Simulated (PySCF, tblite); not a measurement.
# GeH₂F₂: Lewis adducts, part 4 of 4

tblite 0.8.0 and PySCF 2.14.0. Atoms count from 0. The steps go on from the part before.

## 40. Harmonic vibrations (CH5F2Ge−): B3LYP/6-31G*

What the job is given:

```
{"job": {"xc": "B3LYP", "basis": "6-31G*", "grid": 2, "kind": "hessian"}, "charge": -1, "multiplicity": 1}
F     -0.999949     1.201089    -0.053447
Ge     0.130767    -0.261437    -0.017739
F      1.431407     0.913156    -0.494217
H     -0.253311    -0.499265     1.515763
H     -0.760363    -0.973590    -1.136089
C      1.569264    -1.737491    -0.024050
H      2.366058    -1.523974     0.701848
H      1.109322    -2.702619     0.244140
H      2.033718    -1.841654    -1.014361
```

What it wrote:

```text
coarse grid: 35560 points
cycle   1  E = -2317.4122933297  dE = -6.151e-01  |g| = 1.101e+00  |ddm| = 2.517e+00
cycle   2  E = -2317.0110309113  dE =  4.013e-01  |g| = 1.907e+00  |ddm| = 2.538e+00
cycle   3  E = -2317.6154745633  dE = -6.044e-01  |g| = 1.554e-01  |ddm| = 1.761e+00
cycle   4  E = -2317.6196896856  dE = -4.215e-03  |g| = 7.057e-02  |ddm| = 1.887e-01
cycle   5  E = -2317.6207714925  dE = -1.082e-03  |g| = 1.349e-02  |ddm| = 7.150e-02
cycle   6  E = -2317.6208113509  dE = -3.986e-05  |g| = 4.402e-03  |ddm| = 1.524e-02
cycle   7  E = -2317.6208143958  dE = -3.045e-06  |g| = 1.138e-03  |ddm| = 4.115e-03
final grid: 74320 points
cycle   8  E = -2317.6207640022  dE =  2.627e-07  |g| = 1.766e-03  |ddm| = 2.659e-03
cycle   9  E = -2317.6207630019  dE =  1.000e-06  |g| = 2.952e-03  |ddm| = 3.629e-03
cycle  10  E = -2317.6207645752  dE = -1.573e-06  |g| = 1.336e-04  |ddm| = 2.278e-03
cycle  11  E = -2317.6207645787  dE = -3.543e-09  |g| = 2.968e-05  |ddm| = 1.336e-04
cycle  12  E = -2317.6207645789  dE = -1.905e-10  |g| = 3.439e-06  |ddm| = 2.753e-05
cycle  13  E = -2317.6207645789  dE =  5.457e-12  |g| = 2.791e-06  |ddm| = 5.196e-06
converged SCF energy = -2317.6207645789

mode    cm-1
  1     121.2
  2     181.5
  3     193.6
  4     305.0
  5     444.5
  6     450.7
  7     544.2
  8     591.7
  9     658.8
 10     692.8
 11     780.4
 12     950.1
 13     992.4
 14    1227.5
 15    1493.0
 16    1503.7
 17    1835.6
 18    1859.3
 19    2985.6
 20    3061.2
 21    3082.6
ZPE 143.284  H(298)-E 162.651  G(298)-E 64.169 kJ/mol  S 330.31 J/(mol K)
```

Wall time 2 min (1 thread of AMD EPYC, shared host); peak memory 1.4 GiB.

Zero-point energy 143.28 kJ/mol (xTB gave 134.47).

## 41. Single point (CH₅F₂Ge−): wB97X-D3(BJ)/ma-def2-TZVP

Geometry: B3LYP/6-31G*.

Settings changed since step 40:

```diff
@@ -1,2 +1,2 @@
-{"job": {"xc": "B3LYP", "basis": "6-31G*", "grid": 2, "kind": "hessian"}, "charge": -1, "multiplicity": 1}
+{"job": {"kind": "sp", "xc": "wB97X", "basis": "ma-def2-TZVP", "d3": "d3bj", "grid": 2}, "charge": -1, "multiplicity": 1}
 F     -0.999949     1.201089    -0.053447
```

What it wrote:

```text
coarse grid: 35560 points
cycle   1  E = -2317.8355849712  dE = -8.030e-01  |g| = 1.082e+00  |ddm| = 2.066e+00
cycle   2  E = -2317.7747559231  dE =  6.083e-02  |g| = 1.377e+00  |ddm| = 1.169e+00
cycle   3  E = -2318.0057205551  dE = -2.310e-01  |g| = 7.174e-02  |ddm| = 5.660e-01
cycle   4  E = -2318.0064426522  dE = -7.221e-04  |g| = 3.971e-02  |ddm| = 6.647e-02
cycle   5  E = -2318.0067070142  dE = -2.644e-04  |g| = 6.051e-03  |ddm| = 3.629e-02
cycle   6  E = -2318.0067157279  dE = -8.714e-06  |g| = 3.434e-03  |ddm| = 1.175e-02
cycle   7  E = -2318.0067184624  dE = -2.735e-06  |g| = 9.149e-04  |ddm| = 3.693e-03
final grid: 74320 points
cycle   8  E = -2318.0067052917  dE = -5.877e-07  |g| = 9.800e-04  |ddm| = 2.662e-03
cycle   9  E = -2318.0067052846  dE =  7.095e-09  |g| = 1.182e-03  |ddm| = 1.082e-03
cycle  10  E = -2318.0067054670  dE = -1.824e-07  |g| = 7.296e-05  |ddm| = 4.914e-04
cycle  11  E = -2318.0067054739  dE = -6.927e-09  |g| = 4.710e-05  |ddm| = 3.305e-04
converged SCF energy = -2318.0067054739
```

It took 13 s on 1 thread of AMD EPYC, shared host; peak memory 0.69 GiB.

## 42. Single point (CH3−): wB97X-D3(BJ)/ma-def2-TZVP

Geometry: B3LYP/6-31G*.

What the job is given:

```
{"job": {"kind": "sp", "xc": "wB97X", "basis": "ma-def2-TZVP", "d3": "d3bj", "grid": 2}, "charge": -1, "multiplicity": 1}
C      0.012145     0.009235     0.382774
H      0.886030     0.473733    -0.166845
H     -0.028492    -1.001768    -0.124857
H     -0.849295     0.528398    -0.136688
```

What it wrote:

```text
coarse grid: 2952 points
cycle   1  E = -39.7995386015  dE = -2.012e-01  |g| = 4.462e-01  |ddm| = 1.110e+00
cycle   2  E = -39.8147838822  dE = -1.525e-02  |g| = 4.676e-01  |ddm| = 8.543e-01
cycle   3  E = -39.8754570550  dE = -6.067e-02  |g| = 2.446e-02  |ddm| = 3.998e-01
cycle   4  E = -39.8758120811  dE = -3.550e-04  |g| = 1.099e-02  |ddm| = 4.838e-02
cycle   5  E = -39.8759138142  dE = -1.017e-04  |g| = 2.745e-03  |ddm| = 3.546e-02
cycle   6  E = -39.8759292053  dE = -1.539e-05  |g| = 8.565e-04  |ddm| = 1.959e-02
cycle   7  E = -39.8759317981  dE = -2.593e-06  |g| = 2.531e-04  |ddm| = 1.060e-02
final grid: 27328 points
cycle   8  E = -39.8724903945  dE = -6.922e-06  |g| = 1.236e-03  |ddm| = 9.223e-03
cycle   9  E = -39.8724907303  dE = -3.357e-07  |g| = 1.117e-03  |ddm| = 2.171e-03
cycle  10  E = -39.8724910743  dE = -3.441e-07  |g| = 1.608e-04  |ddm| = 9.373e-04
cycle  11  E = -39.8724911348  dE = -6.047e-08  |g| = 7.798e-05  |ddm| = 8.997e-04
cycle  12  E = -39.8724911551  dE = -2.033e-08  |g| = 2.554e-05  |ddm| = 7.270e-04
cycle  13  E = -39.8724911576  dE = -2.534e-09  |g| = 6.583e-06  |ddm| = 3.070e-04
converged SCF energy = -39.8724911576
```

It took 0.57 s on 1 thread of AMD EPYC, shared host.

## 43. Single point (CH₅F₂Ge−): wB97X-D3(BJ)/ma-def2-TZVP in methanol

Geometry: B3LYP/6-31G*.

What the job is given:

```
{"job": {"kind": "sp", "xc": "wB97X", "basis": "ma-def2-TZVP", "d3": "d3bj", "grid": 2, "solvent": "methanol"}, "charge": -1, "multiplicity": 1}
F     -0.999949     1.201089    -0.053447
Ge     0.130767    -0.261437    -0.017739
F      1.431407     0.913156    -0.494217
H     -0.253311    -0.499265     1.515763
H     -0.760363    -0.973590    -1.136089
C      1.569264    -1.737491    -0.024050
H      2.366058    -1.523974     0.701848
H      1.109322    -2.702619     0.244140
H      2.033718    -1.841654    -1.014361
```

What it wrote:

```text
final grid: 74320 points
cycle   1  E = -2318.0936534783  dE = -1.567e-03  |g| = 2.326e-02  |ddm| = 2.114e-01
cycle   2  E = -2318.0938250892  dE = -1.716e-04  |g| = 2.036e-02  |ddm| = 6.613e-02
cycle   3  E = -2318.0938922258  dE = -6.714e-05  |g| = 4.769e-03  |ddm| = 1.522e-02
cycle   4  E = -2318.0939079455  dE = -1.572e-05  |g| = 1.884e-03  |ddm| = 2.037e-02
cycle   5  E = -2318.0939089668  dE = -1.021e-06  |g| = 5.436e-04  |ddm| = 3.615e-03
cycle   6  E = -2318.0939090769  dE = -1.101e-07  |g| = 1.543e-04  |ddm| = 1.372e-03
cycle   7  E = -2318.0939090899  dE = -1.304e-08  |g| = 7.141e-05  |ddm| = 5.774e-04
cycle   8  E = -2318.0939090917  dE = -1.706e-09  |g| = 2.313e-05  |ddm| = 1.827e-04
converged SCF energy = -2318.0939090917
```

Run time: 13 s. Hardware: 1 thread of AMD EPYC, shared host; peak memory 0.74 GiB.

## 44. Single point (CH₃−): wB97X-D3(BJ)/ma-def2-TZVP in methanol

Geometry: B3LYP/6-31G*.

What the job is given:

```
{"job": {"kind": "sp", "xc": "wB97X", "basis": "ma-def2-TZVP", "d3": "d3bj", "grid": 2, "solvent": "methanol"}, "charge": -1, "multiplicity": 1}
C      0.012145     0.009235     0.382774
H      0.886030     0.473733    -0.166845
H     -0.028492    -1.001768    -0.124857
H     -0.849295     0.528398    -0.136688
```

What it wrote:

```text
final grid: 27328 points
cycle   1  E = -39.9838274063  dE = -4.361e-03  |g| = 4.621e-02  |ddm| = 3.050e-01
cycle   2  E = -39.9844933918  dE = -6.660e-04  |g| = 3.382e-02  |ddm| = 1.193e-01
cycle   3  E = -39.9848558597  dE = -3.625e-04  |g| = 6.984e-03  |ddm| = 3.198e-02
cycle   4  E = -39.9849252637  dE = -6.940e-05  |g| = 1.436e-03  |ddm| = 4.268e-02
cycle   5  E = -39.9849305358  dE = -5.272e-06  |g| = 5.205e-04  |ddm| = 7.131e-03
cycle   6  E = -39.9849312370  dE = -7.012e-07  |g| = 8.637e-05  |ddm| = 3.480e-03
cycle   7  E = -39.9849312526  dE = -1.559e-08  |g| = 3.032e-05  |ddm| = 5.204e-04
cycle   8  E = -39.9849312539  dE = -1.319e-09  |g| = 3.861e-06  |ddm| = 1.809e-04
converged SCF energy = -39.9849312539
```

Wall time 0.69 s (1 thread of AMD EPYC, shared host).

## 45. Lewis adducts: wB97X-D3(BJ)/ma-def2-TZVP

This step combines the energies above: geometries from B3LYP/6-31G*, zero-point and thermal terms from B3LYP/6-31G*.

What the job is given:

```
{"job": {"kind": "la", "atoms": [1], "partners": ["H-", "F-", "H2O", "CH3-"], "geom": {"xc": "B3LYP", "basis": "6-31G*", "grid": 1}, "hess": 1, "level": {"xc": "wB97X", "basis": "ma-def2-TZVP", "d3": "d3bj", "solvents": ["methanol"]}}, "charge": 0, "multiplicity": 1}
F     -1.271345     1.092478    -0.057923
Ge    -0.008146    -0.098097    -0.002303
F      1.475353     0.802251    -0.059211
H     -0.080011    -0.815733     1.361180
H     -0.100444    -0.959963    -1.278389
```

Output (the driver's rows laid out field by field):

```text
Lewis adducts, wB97X-D3(BJ)/ma-def2-TZVP // B3LYP/6-31G*

row 1
  formula                 F2GeH3
  charge                  -1
  multiplicity            1
  smiles                  [F][GeH3-][F]
  kept                    yes
  pieces                  1
  point_group             Cs
  partner                 H-
  start_atom              1
  bound_to                1 Ge 1.653
  nearest                 1 Ge 1.653
  parent_bonds_kept       yes
  electronic              220.02
  enthalpy                211.01
  free_energy             182.92
  solution                methanol 104.88
  partner_charge          -0.278

row 2
  formula                 F3GeH2
  charge                  -1
  multiplicity            1
  smiles                  [F][GeH2-]([F])[F]
  kept                    yes
  pieces                  1
  point_group             C2v
  partner                 F-
  start_atom              1
  bound_to                1 Ge 1.841
  nearest                 1 Ge 1.841
  parent_bonds_kept       yes
  electronic              246.82
  enthalpy                245.92
  free_energy             211.19
  solution                methanol 106.59
  partner_charge          -0.659

row 3
  formula                 F2GeH4O
  charge                  0
  multiplicity            1
  smiles                  O.[F][GeH2][F]
  kept                    no
  pieces                  2
  point_group             C1
  partner                 H2O
  start_atom              1
  nearest                 2 F 2.659
  parent_bonds_kept       yes
  electronic              28.49
  enthalpy                21.33
  free_energy             -14.86
  solution                methanol 9.35
  partner_charge          0.038

row 4
  formula                 CH5F2Ge
  charge                  -1
  multiplicity            1
  smiles                  [CH3][GeH2-]([F])[F]
  kept                    yes
  pieces                  1
  point_group             Cs
  partner                 CH3-
  start_atom              1
  bound_to                1 Ge 2.061
  nearest                 1 Ge 2.061
  parent_bonds_kept       yes
  electronic              300.63
  enthalpy                287.63
  free_energy             245.67
  solution                methanol 203.23
  partner_charge          -0.402
```

Wall time 13 min (1 thread of AMD EPYC, shared host).

Some single points behind these values are not shown above.

Energy given off on binding (kJ/mol, gas phase, 298 K for the thermal columns):

```csv
partner,nearest atom,electronic,enthalpy,free energy
H-,"Ge1, 1.65 Å",220.0,211.0,182.9
F-,"Ge1, 1.84 Å",246.8,245.9,211.2
H2O,"F2, 2.66 Å",28.5,21.3,-14.9
CH3-,"Ge1, 2.06 Å",300.6,287.6,245.7
```

Enthalpies in a continuum (kJ/mol, same sign): methanol: H- 104.9, F- 106.6, H2O 9.3, CH3- 203.2.

## 46. What came out

What follows sums up all 4 parts.

| quantity | value |
| --- | --- |
| strongest single infrared mode (GFN2-xTB) | 2047 cm⁻¹, 468 km/mol |
| zero-point energy (GFN2-xTB) | 10.8 kcal/mol |
| point group | C2v |
| rotational constants (main isotopes) | 14.88, 6.65, 4.91 GHz |
| surface potential, least and greatest | -1.07 V and 2.32 V |
| binding enthalpy (−ΔH), H- (wB97X-D3(BJ)/ma-def2-TZVP) | 211.0 kJ/mol |
| binding enthalpy (−ΔH), F- (wB97X-D3(BJ)/ma-def2-TZVP) | 245.9 kJ/mol |
| binding enthalpy (−ΔH), H2O (wB97X-D3(BJ)/ma-def2-TZVP) | 21.3 kJ/mol |
| binding enthalpy (−ΔH), CH3- (wB97X-D3(BJ)/ma-def2-TZVP) | 287.6 kJ/mol |

**Reading.** No mode is imaginary among the 9: a minimum at this level. The strongest single mode, at 2047 cm⁻¹, moves mainly H4 and H3. Unscaled tight-binding wavenumbers are off by several per cent, some by more. Its intensities can rank the bands wrongly. Over 5 steps the energy fell by 0.097 eV; of the close pairs, Ge1–H4 changed most, 1.490 to 1.543 Å (B3LYP/6-31G*). Steps that list no spin-orbit terms leave them out, which matters at and beside the heavy atoms. At wB97X-D3(BJ)/ma-def2-TZVP the binding enthalpy (−ΔH) runs from 21.3 kJ/mol (H2O) to 287.6 kJ/mol (CH3-).
